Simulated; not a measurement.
Results of PBE-D3(BJ) (plane waves, PAW) for bcc Ti (high-temperature phase).

Run with plane-wave cutoff 500 eV, no spin polarisation, scalar-relativistic PAW data made under PBE.

Computed at the level's own relaxed cell.

Q: Estimate the equilibrium volume per atom and equilibrium lattice constant a that the calculation returns.

A: 
- equilibrium volume per atom: 16.37 Å³/atom
- equilibrium lattice constant a: 3.199 Å

Note: symmetry holds this phase in the static calculation, where it need not be a minimum; held by symmetry at 0 K, a high-temperature phase can be a saddle point; the volume lies 7 % below that of the published cell.

Static lattice: no zero-point or thermal effects.

The result took very roughly 60 core-seconds.
